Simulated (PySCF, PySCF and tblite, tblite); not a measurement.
# C₃H₆Cl₂: conformers and averaged spectra

Aim: find the conformers of C₃H₆Cl₂ (`C[C@H](Cl)CCl`), weigh them, and average their properties.

Programs: PySCF 2.14.0 with density-fitted response routines of our own, and tblite 0.8.0. All values are computed, except where a source is named. Atoms count from 0 throughout.

## (1) The molecule as given

11 atoms, charge 0, multiplicity 1; geometry from: MMFF94s geometry.

Bonds of the start (Å): C0–C1 1.53, C0–H5 1.09, C0–H6 1.09, C0–H7 1.09, C1–C3 1.52, C1–Cl2 1.81, C1–H8 1.08, C3–Cl4 1.77, C3–H10 1.10, C3–H9 1.10.

## (2) GFN2-xTB relaxation, conformer 1

The job: settings as JSON, then the geometry in Å.

```
{"job": {"xc": "GFN2-xTB", "basis": "xTB", "kind": "relax"}, "charge": 0, "multiplicity": 1}
C      1.088100     0.513400    -0.515300
C     -0.058100     0.348400     0.481900
Cl     0.669700    -0.019100     2.103200
C     -1.026400    -0.767900     0.115100
Cl    -1.914800    -0.421500    -1.374400
H      1.638200    -0.414600    -0.648400
H      1.780800     1.295100    -0.189300
H      0.705800     0.825100    -1.490400
H     -0.587100     1.287800     0.602800
H     -0.509500    -1.729100    -0.016200
H     -1.781300    -0.915000     0.904900
```

Started as:

```console
$ OMP_NUM_THREADS=1 python ens_run.py task.json out
```

One launch serves the whole session.

What it wrote:

```text
step      E/eV     max force
  0    -505.73601    0.845
  1    -505.75183    0.292
  2    -505.75750    0.185
  3    -505.76171    0.189
  4    -505.76459    0.177
  5    -505.76632    0.107
  6    -505.76739    0.087
  7    -505.76808    0.083
  8    -505.76862    0.068
  9    -505.76898    0.055
 10    -505.76918    0.038
 11    -505.76918    0.038
 12    -505.76925    0.030
 13    -505.76948    0.033
 14    -505.76959    0.035
 15    -505.76975    0.042
 16    -505.76989    0.035
 17    -505.77006    0.037
 18    -505.77019    0.034
 19    -505.77028    0.024
 20    -505.77034    0.023
 21    -505.77040    0.020
 22    -505.77047    0.023
 23    -505.77052    0.019
 24    -505.77055    0.011
 25    -505.77056    0.010
 26    -505.77057    0.011
 27    -505.77059    0.013
 28    -505.77062    0.016
 29    -505.77066    0.018
 30    -505.77069    0.019
 31    -505.77073    0.020
 32    -505.77077    0.020
 33    -505.77081    0.019
 34    -505.77086    0.017
 35    -505.77089    0.017
 36    -505.77092    0.014
 37    -505.77095    0.014
 38    -505.77099    0.013
 39    -505.77102    0.014
 40    -505.77104    0.015
 41    -505.77106    0.013
 42    -505.77108    0.009
 43    -505.77109    0.007
 44    -505.77109    0.006
 45    -505.77110    0.006
 46    -505.77110    0.006
 47    -505.77110    0.004
```

Relaxing gained 0.035 eV and moved the atoms by 0.05 Å on average (rms).

GFN2-xTB relaxation, conformer 2:

The job: settings as JSON, then the geometry in Å.

```
{"job": {"xc": "GFN2-xTB", "basis": "xTB", "kind": "relax"}, "charge": 0, "multiplicity": 1}
C     -1.320200     0.053600     0.155000
C      0.093400     0.561800    -0.044000
Cl     0.200400     1.437400    -1.587500
C      1.090100    -0.597600    -0.009600
Cl     2.782700    -0.046400     0.035000
H     -2.047500     0.886800     0.141900
H     -1.432400    -0.451700     1.115100
H     -1.609800    -0.644500    -0.627300
H      0.335900     1.276500     0.756800
H      0.944000    -1.206700     0.907400
H      0.968800    -1.266600    -0.868600
```

What it wrote:

```text
step      E/eV     max force
  0    -505.67124    0.807
  1    -505.69129    0.378
  2    -505.69615    0.176
  3    -505.69894    0.155
  4    -505.70104    0.137
  5    -505.70238    0.125
  6    -505.70306    0.059
  7    -505.70347    0.063
  8    -505.70390    0.081
  9    -505.70429    0.082
 10    -505.70451    0.045
 11    -505.70463    0.034
 12    -505.70463    0.034
 13    -505.70468    0.032
 14    -505.70482    0.019
 15    -505.70484    0.016
 16    -505.70491    0.015
 17    -505.70495    0.016
 18    -505.70499    0.015
 19    -505.70502    0.015
 20    -505.70504    0.016
 21    -505.70507    0.022
 22    -505.70512    0.030
 23    -505.70516    0.024
 24    -505.70518    0.010
 25    -505.70519    0.010
 26    -505.70520    0.012
 27    -505.70521    0.019
 28    -505.70523    0.019
 29    -505.70525    0.010
 30    -505.70526    0.009
 31    -505.70527    0.009
 32    -505.70528    0.013
 33    -505.70529    0.012
 34    -505.70530    0.008
 35    -505.70531    0.007
 36    -505.70531    0.009
 37    -505.70532    0.010
 38    -505.70533    0.007
 39    -505.70533    0.008
 40    -505.70534    0.009
 41    -505.70535    0.010
 42    -505.70536    0.010
 43    -505.70537    0.005
 44    -505.70537    0.002
```

Gain 0.034 eV; displacement 0.03 Å root mean square.

GFN2-xTB relaxation, conformer 3:

The job: settings as JSON, then the geometry in Å.

```
{"job": {"xc": "GFN2-xTB", "basis": "xTB", "kind": "relax"}, "charge": 0, "multiplicity": 1}
C     -1.238600     0.230300    -0.313500
C     -0.027200    -0.602900     0.017500
Cl    -0.283400    -1.471400     1.577900
C      1.283700     0.197000     0.046900
Cl     1.283000     1.544900     1.218500
H     -1.101900     0.769300    -1.257800
H     -1.473400     0.972900     0.461200
H     -2.125100    -0.398100    -0.428500
H      0.082600    -1.395000    -0.730100
H      2.125300    -0.459100     0.316300
H      1.480600     0.614900    -0.934400
```

What it wrote:

```text
step      E/eV     max force
  0    -505.66169    0.848
  1    -505.67653    0.214
  2    -505.68031    0.181
  3    -505.68538    0.194
  4    -505.68753    0.143
  5    -505.68922    0.119
  6    -505.69090    0.110
  7    -505.69268    0.111
  8    -505.69384    0.081
  9    -505.69446    0.068
 10    -505.69490    0.065
 11    -505.69544    0.072
 12    -505.69604    0.080
 13    -505.69648    0.052
 14    -505.69669    0.037
 15    -505.69669    0.037
 16    -505.69676    0.029
 17    -505.69693    0.020
 18    -505.69697    0.020
 19    -505.69710    0.027
 20    -505.69719    0.031
 21    -505.69731    0.027
 22    -505.69742    0.029
 23    -505.69756    0.033
 24    -505.69767    0.027
 25    -505.69775    0.021
 26    -505.69780    0.023
 27    -505.69785    0.023
 28    -505.69792    0.028
 29    -505.69801    0.029
 30    -505.69810    0.026
 31    -505.69818    0.028
 32    -505.69826    0.026
 33    -505.69834    0.027
 34    -505.69841    0.023
 35    -505.69845    0.019
 36    -505.69848    0.017
 37    -505.69851    0.021
 38    -505.69855    0.018
 39    -505.69858    0.016
 40    -505.69860    0.012
 41    -505.69862    0.012
 42    -505.69864    0.013
 43    -505.69866    0.013
 44    -505.69867    0.009
 45    -505.69868    0.008
 46    -505.69869    0.011
 47    -505.69871    0.011
 48    -505.69872    0.009
 49    -505.69872    0.006
 50    -505.69873    0.005
 51    -505.69873    0.006
 52    -505.69873    0.006
 53    -505.69874    0.008
 54    -505.69874    0.007
 55    -505.69875    0.006
 56    -505.69876    0.009
 57    -505.69876    0.010
 58    -505.69877    0.009
 59    -505.69878    0.008
 60    -505.69879    0.008
 61    -505.69880    0.008
 62    -505.69881    0.006
 63    -505.69881    0.003
```

Gain 0.037 eV; displacement 0.06 Å root mean square.

## (3) DFT optimisation, start 1: PBE0-D3(BJ)/def2-SVP

The job: settings as JSON, then the geometry in Å.

```
{"job": {"kind": "geom", "xc": "PBE0", "basis": "def2-SVP", "d3": "d3bj", "grid": 1, "maxiter": 40}, "charge": 0, "multiplicity": 1}
C      1.079824     0.507467    -0.520257
C     -0.047266     0.351572     0.482114
Cl     0.637263    -0.046509     2.095161
C     -1.010438    -0.768376     0.127763
Cl    -1.892721    -0.362210    -1.366832
H      1.651586    -0.414601    -0.596887
H      1.747629     1.309453    -0.217330
H      0.663003     0.746703    -1.496124
H     -0.590197     1.291767     0.608124
H     -0.477367    -1.702290    -0.051947
H     -1.755892    -0.910305     0.910251
```

What it wrote:

```text
step      E/eV     max force
  0    -28232.51558   0.5434
  1    -28232.53210   0.1392
  2    -28232.53276   0.0234
```

Wall time 13 s (1 thread of Arm Neoverse V2, shared host); peak memory 0.44 GiB.

Gain 0.017 eV; displacement 0.02 Å root mean square.

## (4) DFT optimisation, start 2: PBE0-D3(BJ)/def2-SVP

The job: settings as JSON, then the geometry in Å.

```
{"job": {"kind": "geom", "xc": "PBE0", "basis": "def2-SVP", "d3": "d3bj", "grid": 1, "maxiter": 40}, "charge": 0, "multiplicity": 1}
C     -1.338151     0.051517     0.159373
C      0.090125     0.542215    -0.010286
Cl     0.230028     1.420293    -1.569440
C      1.078895    -0.610664    -0.000568
Cl     2.759524    -0.017942    -0.001702
H     -2.029590     0.887747     0.104423
H     -1.450333    -0.432188     1.127265
H     -1.591666    -0.659732    -0.622701
H      0.347916     1.267452     0.765529
H      0.952285    -1.206176     0.904341
H      0.956392    -1.239851    -0.882198
```

What it wrote:

```text
step      E/eV     max force
  0    -28232.43412   0.7040
  1    -28232.45296   0.1684
  2    -28232.45373   0.0224
```

Wall time 12 s (1 thread of Arm Neoverse V2, shared host); peak memory 0.44 GiB.

Gain 0.020 eV; displacement 0.02 Å root mean square.

## (5) DFT optimisation, start 3: PBE0-D3(BJ)/def2-SVP

The job: settings as JSON, then the geometry in Å.

```
{"job": {"kind": "geom", "xc": "PBE0", "basis": "def2-SVP", "d3": "d3bj", "grid": 1, "maxiter": 40}, "charge": 0, "multiplicity": 1}
C     -1.238264     0.240791    -0.321900
C     -0.021959    -0.611014    -0.009829
Cl    -0.265043    -1.449851     1.559207
C      1.272802     0.183599     0.046578
Cl     1.192644     1.497127     1.248295
H     -1.114164     0.712495    -1.294655
H     -1.359651     1.014520     0.431878
H     -2.134245    -0.373836    -0.340386
H      0.095508    -1.405248    -0.753564
H      2.110419    -0.454000     0.329348
H      1.467378     0.648087    -0.920937
```

What it wrote:

```text
step      E/eV     max force
  0    -28232.45720   0.5567
  1    -28232.47657   0.1373
  2    -28232.47821   0.0478
  3    -28232.47865   0.0220
```

It took 16 s on 1 thread of Arm Neoverse V2, shared host; peak memory 0.44 GiB.

The energy fell by 0.021 eV, and the atoms moved 0.03 Å (root mean square).

## (6) Shieldings, conformer 1: PBE0/pcSseg-1

The job: settings as JSON, then the geometry in Å.

```
{"job": {"xc": "PBE0", "basis": "pcSseg-1", "kind": "nmr", "pop": true}, "charge": 0, "multiplicity": 1}
C      1.085328     0.517598    -0.521830
C     -0.038421     0.340342     0.471976
Cl     0.631439    -0.071367     2.096422
C     -1.019140    -0.764419     0.125189
Cl    -1.902816    -0.383919    -1.380521
H      1.674268    -0.407832    -0.610462
H      1.756498     1.328756    -0.208404
H      0.666076     0.764436    -1.508578
H     -0.590341     1.281674     0.609763
H     -0.494576    -1.718140    -0.022276
H     -1.762893    -0.884458     0.922757
```

What it wrote:

```text
coarse grid: 10232 points
cycle   1  E = -1037.7830373801  dE =  3.405e-01  |g| = 3.147e-01  |ddm| = 2.811e+00
cycle   2  E = -1037.7782310740  dE =  4.806e-03  |g| = 3.651e-01  |ddm| = 6.967e-01
cycle   3  E = -1037.8093858498  dE = -3.115e-02  |g| = 5.318e-02  |ddm| = 3.725e-01
cycle   4  E = -1037.8099790391  dE = -5.932e-04  |g| = 2.255e-02  |ddm| = 6.096e-02
cycle   5  E = -1037.8101018045  dE = -1.228e-04  |g| = 4.424e-03  |ddm| = 2.274e-02
cycle   6  E = -1037.8101065636  dE = -4.759e-06  |g| = 1.101e-03  |ddm| = 5.703e-03
final grid: 89352 points
cycle   7  E = -1037.8378592584  dE = -2.929e-05  |g| = 7.247e-03  |ddm| = 2.200e-02
cycle   8  E = -1037.8378524458  dE =  6.813e-06  |g| = 8.573e-03  |ddm| = 1.236e-02
cycle   9  E = -1037.8378708377  dE = -1.839e-05  |g| = 1.298e-03  |ddm| = 7.971e-03
cycle  10  E = -1037.8378711806  dE = -3.428e-07  |g| = 2.454e-04  |ddm| = 1.522e-03
cycle  11  E = -1037.8378711946  dE = -1.400e-08  |g| = 4.313e-05  |ddm| = 2.033e-04
cycle  12  E = -1037.8378711950  dE = -4.311e-10  |g| = 1.019e-05  |ddm| = 5.281e-05
converged SCF energy = -1037.8378711950

GIAO shielding tensors (ppm)
atom      isotropic    diamagn.    paramagn.     s11        s22        s33       span
  0 C      161.347     246.751     -85.404    148.519    152.966    182.557     34.038
  1 C      123.548     245.154    -121.605     93.382    116.089    161.175     67.793
  2 Cl     757.364    1146.690    -389.325    557.169    655.859   1059.065    501.896
  3 C      130.652     246.210    -115.558    100.705    130.587    160.664     59.959
  4 Cl     848.376    1146.125    -297.749    680.826    790.784   1073.517    392.690
  5 H       30.295      28.853       1.442     27.266     27.907     35.710      8.444
  6 H       29.731      28.352       1.379     25.383     27.509     36.301     10.919
  7 H       29.298      28.573       0.725     23.329     29.486     35.080     11.751
  8 H       27.664      29.429      -1.765     23.467     27.836     31.688      8.221
  9 H       28.206      28.695      -0.489     22.843     29.051     32.724      9.881
 10 H       27.717      28.545      -0.828     20.881     29.539     32.730     11.849
```

Run time: 13 s. Hardware: 1 thread of Arm Neoverse V2, shared host; peak memory 0.66 GiB.

Key values: HOMO -8.64 eV, LUMO 0.25 eV; dipole 0.55 D.

Orbitals, density, ELF and potential are computed afterwards from the orbital file.

Frontier orbitals at PBE0/pcSseg-1, with the share of their density that lies nearest to each atom:

| orbital | energy (eV) | lies on |
| --- | --- | --- |
| HOMO | -8.64 | Cl2, Cl4 about 40 % each |
| LUMO | 0.25 | Cl2 31 %; C1 22 %; Cl4 22 % |

ELF in a plane through or near 5 of the atoms.

Ten even steps from ' ' (0.00) to '@' (1.00):
```
                                                        
                                                        
                    ..::------::::                      
                ..--==****####**++--..                  
                --**##%%@@%%@@%%%%++--                  
                --**%%%%##++##%%%%++..                  
                  ..==**######**--      ::--            
          ..::..      ::++####--..  ==%%@@@@**..        
        --%%@@@@##--..====..::++====%%@@@@@@@@--        
        ##@@@@@@@@%%**%%%%::::%%%%**%%@@@@@@==..        
        **@@@@@@@@##--**%%++==####==++++--..            
          ::====**%%%%%%++..  ::++%%%%**==--....        
              ::%%@@@@@@%%    ++##--::--%%%%**--        
              --@@@@@@@@##  ::%%%%--##==%%@@##++..      
              ..##@@@@++    ==%%@@##==##%%%%**==        
                  ....      --####%%####**++--..        
                              ::----::::....            
                                                        
                                                        
                                                        
```
The map spans 9.6 Å across and 9.5 Å up, centred on the molecule. Atoms in the plane (x, y in Å): C1 (-0.1, 0.5), Cl4 (1.6, -1.7), H6 (-2.2, 0.1), H7 (-1.2, -1.4), H10 (2.1, 0.6).

On the surface of density 0.002 e/bohr³ the electrostatic potential runs from -0.53 V near Cl2 to 1.05 V near H9.

## (7) Single-point energy, conformer 1: PBE0/def2-TZVP

The job, as its differences from that of step 6:

```diff
@@ -1,2 +1,2 @@
-{"job": {"xc": "PBE0", "basis": "pcSseg-1", "kind": "nmr", "pop": true}, "charge": 0, "multiplicity": 1}
+{"job": {"xc": "PBE0", "basis": "def2-TZVP", "kind": "sp"}, "charge": 0, "multiplicity": 1}
 C      1.085328     0.517598    -0.521830
```

What it wrote:

```text
coarse grid: 10232 points
cycle   1  E = -1037.9426971512  dE =  3.273e-01  |g| = 3.196e-01  |ddm| = 2.343e+00
cycle   2  E = -1037.9396498750  dE =  3.047e-03  |g| = 3.564e-01  |ddm| = 5.976e-01
cycle   3  E = -1037.9685900164  dE = -2.894e-02  |g| = 6.074e-02  |ddm| = 3.000e-01
cycle   4  E = -1037.9692870877  dE = -6.971e-04  |g| = 2.969e-02  |ddm| = 6.697e-02
cycle   5  E = -1037.9695006689  dE = -2.136e-04  |g| = 4.866e-03  |ddm| = 2.526e-02
cycle   6  E = -1037.9695062390  dE = -5.570e-06  |g| = 1.561e-03  |ddm| = 6.041e-03
final grid: 89352 points
cycle   7  E = -1037.9631981688  dE = -4.662e-05  |g| = 7.277e-03  |ddm| = 4.626e-02
cycle   8  E = -1037.9631912077  dE =  6.961e-06  |g| = 8.698e-03  |ddm| = 1.127e-02
cycle   9  E = -1037.9632097399  dE = -1.853e-05  |g| = 1.436e-03  |ddm| = 7.094e-03
cycle  10  E = -1037.9632101784  dE = -4.385e-07  |g| = 2.495e-04  |ddm| = 1.322e-03
cycle  11  E = -1037.9632101919  dE = -1.345e-08  |g| = 6.926e-05  |ddm| = 2.105e-04
cycle  12  E = -1037.9632101930  dE = -1.098e-09  |g| = 1.341e-05  |ddm| = 7.331e-05
cycle  13  E = -1037.9632101930  dE = -4.229e-11  |g| = 4.264e-06  |ddm| = 1.404e-05
converged SCF energy = -1037.9632101930
```

Wall time 9.9 s (1 thread of Arm Neoverse V2, shared host); peak memory 0.8 GiB.

Key values: HOMO -8.54 eV, LUMO 0.26 eV; dipole 0.52 D.

## (8) Shieldings, conformer 2: PBE0/pcSseg-1

The job: settings as JSON, then the geometry in Å.

```
{"job": {"xc": "PBE0", "basis": "pcSseg-1", "kind": "nmr", "pop": false}, "charge": 0, "multiplicity": 1}
C     -1.331367     0.047888     0.154687
C      0.089535     0.542786    -0.021665
Cl     0.229086     1.445188    -1.569633
C      1.086727    -0.596025     0.001516
Cl     2.773883    -0.036695    -0.009046
H     -2.037898     0.887803     0.112143
H     -1.443907    -0.451660     1.130064
H     -1.598859    -0.665784    -0.639137
H      0.351882     1.266565     0.764060
H      0.943849    -1.185596     0.919301
H      0.942494    -1.251801    -0.868254
```

What it wrote:

```text
coarse grid: 10232 points
cycle   1  E = -1037.7772022653  dE =  3.559e-01  |g| = 3.198e-01  |ddm| = 2.813e+00
cycle   2  E = -1037.7716577735  dE =  5.544e-03  |g| = 3.795e-01  |ddm| = 7.927e-01
cycle   3  E = -1037.8058959348  dE = -3.424e-02  |g| = 5.765e-02  |ddm| = 4.191e-01
cycle   4  E = -1037.8066071210  dE = -7.112e-04  |g| = 2.303e-02  |ddm| = 6.500e-02
cycle   5  E = -1037.8067357007  dE = -1.286e-04  |g| = 4.222e-03  |ddm| = 2.395e-02
cycle   6  E = -1037.8067400857  dE = -4.385e-06  |g| = 1.340e-03  |ddm| = 5.938e-03
final grid: 89352 points
cycle   7  E = -1037.8353654424  dE = -3.035e-05  |g| = 7.388e-03  |ddm| = 1.962e-02
cycle   8  E = -1037.8353577449  dE =  7.698e-06  |g| = 8.899e-03  |ddm| = 1.284e-02
cycle   9  E = -1037.8353777205  dE = -1.998e-05  |g| = 1.325e-03  |ddm| = 8.414e-03
cycle  10  E = -1037.8353780776  dE = -3.571e-07  |g| = 2.606e-04  |ddm| = 1.613e-03
cycle  11  E = -1037.8353780935  dE = -1.592e-08  |g| = 4.724e-05  |ddm| = 2.159e-04
cycle  12  E = -1037.8353780941  dE = -5.148e-10  |g| = 1.140e-05  |ddm| = 5.962e-05
converged SCF energy = -1037.8353780941

GIAO shielding tensors (ppm)
atom      isotropic    diamagn.    paramagn.     s11        s22        s33       span
  0 C      159.579     246.869     -87.290    138.829    154.379    185.528     46.699
  1 C      120.431     245.413    -124.982     93.014    126.903    141.377     48.363
  2 Cl     766.205    1146.551    -380.345    605.727    634.485   1058.404    452.677
  3 C      127.801     245.906    -118.105     99.905    131.581    151.916     52.011
  4 Cl     845.431    1145.178    -299.747    667.868    789.872   1078.553    410.685
  5 H       29.552      28.384       1.168     24.937     27.610     36.110     11.174
  6 H       30.119      29.155       0.964     25.317     27.555     37.483     12.167
  7 H       30.019      28.987       1.032     26.678     28.147     35.232      8.554
  8 H       27.600      29.437      -1.836     25.043     25.419     32.338      7.295
  9 H       27.912      28.935      -1.024     21.108     29.120     33.506     12.398
 10 H       28.109      28.462      -0.353     23.024     28.308     32.995      9.972
```

Wall time 8.6 s (1 thread of Arm Neoverse V2, shared host); peak memory 0.66 GiB.

This run: HOMO -8.44 eV, LUMO 0.38 eV; dipole 3.18 D.

## (9) Single-point energy, conformer 2: PBE0/def2-TZVP

The job, as its differences from that of step 8:

```diff
@@ -1,2 +1,2 @@
-{"job": {"xc": "PBE0", "basis": "pcSseg-1", "kind": "nmr", "pop": false}, "charge": 0, "multiplicity": 1}
+{"job": {"xc": "PBE0", "basis": "def2-TZVP", "kind": "sp"}, "charge": 0, "multiplicity": 1}
 C     -1.331367     0.047888     0.154687
```

What it wrote:

```text
coarse grid: 10232 points
cycle   1  E = -1037.9369042949  dE =  3.426e-01  |g| = 3.246e-01  |ddm| = 2.327e+00
cycle   2  E = -1037.9332347222  dE =  3.670e-03  |g| = 3.704e-01  |ddm| = 8.103e-01
cycle   3  E = -1037.9652272588  dE = -3.199e-02  |g| = 6.607e-02  |ddm| = 3.891e-01
cycle   4  E = -1037.9660646930  dE = -8.374e-04  |g| = 3.081e-02  |ddm| = 7.077e-02
cycle   5  E = -1037.9662960817  dE = -2.314e-04  |g| = 4.236e-03  |ddm| = 2.423e-02
cycle   6  E = -1037.9663001547  dE = -4.073e-06  |g| = 1.810e-03  |ddm| = 5.711e-03
final grid: 89352 points
cycle   7  E = -1037.9608062727  dE = -4.940e-05  |g| = 7.494e-03  |ddm| = 4.441e-02
cycle   8  E = -1037.9607982595  dE =  8.013e-06  |g| = 9.112e-03  |ddm| = 1.141e-02
cycle   9  E = -1037.9608187760  dE = -2.052e-05  |g| = 1.480e-03  |ddm| = 7.010e-03
cycle  10  E = -1037.9608192432  dE = -4.671e-07  |g| = 2.643e-04  |ddm| = 1.430e-03
cycle  11  E = -1037.9608192584  dE = -1.527e-08  |g| = 7.226e-05  |ddm| = 2.155e-04
cycle  12  E = -1037.9608192596  dE = -1.171e-09  |g| = 1.516e-05  |ddm| = 8.575e-05
cycle  13  E = -1037.9608192597  dE = -5.502e-11  |g| = 3.918e-06  |ddm| = 1.824e-05
converged SCF energy = -1037.9608192597
```

Run time: 9.4 s. Hardware: 1 thread of Arm Neoverse V2, shared host; peak memory 0.8 GiB.

This run: HOMO -8.37 eV, LUMO 0.37 eV; dipole 2.98 D.

(Part 1 of 4 ends here.)
